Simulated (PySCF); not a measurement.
# BH3O− (SMILES [BH2-]O) at U-r2SCAN/STO-3G

Aim: the vertical doublet–quartet gap of BH3O− at U-r2SCAN/STO-3G, from 2 runs. 

The calculation is run with PySCF 2.14.0.

8 further runs of the same task are left out: 8 set aside as unsound or not needed.

## 1. The molecule

BH3O− has 5 atoms, charge -1, and is taken as a doublet. As SMILES, `[BH2-]O`. Geometry: relaxed at GFN2-xTB.

Bond lengths: B1–O2 1.527 Å, B1–H3 1.267 Å, B1–H4 1.267 Å, O2–H5 0.963 Å. Angles: B1–O2–H5 108.2°, O2–B1–H3 111.7°, O2–B1–H4 111.8°, H3–B1–H4 109.5°.

## 2. A single-point energy at U-r2SCAN/STO-3G

File job.py:

```python
from pyscf import gto, dft

mol = gto.Mole()
mol.atom = '''
B       -0.558550      -0.234200       0.180320
O        0.255120       1.054670       0.280220
H        0.033680      -1.207330       0.735040
H       -0.823360      -0.530130      -1.022660
H        1.093110       0.916990      -0.172930
'''
mol.max_memory = 1860
mol.spin = 1
mol.charge = -1
mol.verbose = 3
mol.basis = 'sto-3g'
mol.build()

mf = dft.UKS(mol, xc='r2scan')
mf.conv_tol = 1e-10
mf.grids.level = 5
mf.kernel()
if not mf.converged:
    mf = mf.newton().run(mf.mo_coeff, mf.mo_occ)

e_final = mf.e_tot
print(f'total energy: {e_final:.8f} hartree')
```

Launch:

```bash
$ OMP_NUM_THREADS=1 python job.py
```

The log of the run:

```text
WARN: HOMO -0.0639926114865464 >= LUMO -0.0639926114865461

converged SCF energy = -100.253337801337  <S^2> = 0.75302795  2S+1 = 2.0030257
total energy: -100.25333780 hartree
```

It took 3.3 s on 1 thread of Intel Xeon 6975P-C (Granite Rapids), shared host; peak memory 0.2 GiB.

## 3. The quartet, same level

File start.xyz:

```xyz
5

B     -0.558550    -0.234200     0.180320
O      0.255120     1.054670     0.280220
H      0.033680    -1.207330     0.735040
H     -0.823360    -0.530130    -1.022660
H      1.093110     0.916990    -0.172930
```

File run.py:

```python
from pyscf import gto, dft

mol = gto.M(
    atom='start.xyz',
    max_memory=1860,
    spin=3,
    charge=-1,
    basis='sto-3g',
    verbose=3,
)

ks = dft.UKS(mol, xc='r2scan')
ks.grids.level = 5
ks.conv_tol = 1e-10
ks.kernel()
if not ks.converged:
    ks = ks.newton().run(ks.mo_coeff, ks.mo_occ)

etot = ks.e_tot
print('Final energy', etot)
```

Launch:

```bash
$ OMP_NUM_THREADS=1 python run.py
```

The log of the run:

```text
WARN: HOMO 0.218324393415211 >= LUMO -0.275605079087044

WARN: HOMO 0.727065439022709 >= LUMO 0.487549686469632

WARN: HOMO 0.617688612432582 >= LUMO 0.286821428588904

WARN: HOMO 0.613636634663515 >= LUMO 0.285847712720295

WARN: HOMO 0.594829635106454 >= LUMO 0.277015243757232

WARN: HOMO 0.587612094151027 >= LUMO 0.273969324867336

WARN: HOMO 0.58896022735759 >= LUMO 0.273930339582549

WARN: HOMO 0.588554862414226 >= LUMO 0.273769731604109

WARN: HOMO 0.588592301947189 >= LUMO 0.273784400839849

WARN: HOMO 0.588589015760652 >= LUMO 0.27378529474352

WARN: HOMO 0.588587370260505 >= LUMO 0.273783951797042

WARN: HOMO 0.588587307990334 >= LUMO 0.273783928547127

WARN: HOMO 0.588587275857386 >= LUMO 0.273783891850609

converged SCF energy = -99.894169848992  <S^2> = 3.7517056  2S+1 = 4.0008527
Final energy -99.894169848992
```

Run time: 3.9 s. Hardware: 1 thread of Intel Xeon 6975P-C (Granite Rapids), shared host; peak memory 0.19 GiB.

## 4. What came out

Level: U-r2SCAN/STO-3G.

| quantity | value |
| --- | --- |
| doublet: total energy | -100.25334 Eh |
| doublet: HOMO energy (highest over α and β) | 8.26 eV |
| doublet: LUMO energy (lowest over α and β) | 13.20 eV |
| doublet: ⟨S²⟩ | 0.753 |
| quartet: total energy | -99.89417 Eh |
| quartet: HOMO energy (highest over α and β) | 16.02 eV |
| quartet: ⟨S²⟩ | 3.752 |
| vertical energy of the quartet above the doublet | 9.773 eV |

In words: At this shape the quartet lies 9.77 eV (225 kcal/mol) above the doublet. For an anion a state so high probably lies above electron detachment. In a minimal basis such a difference can be off by several eV, whatever the method. Mulliken charges (quartet) run from -0.29 on B1 to -0.11 on O2. 
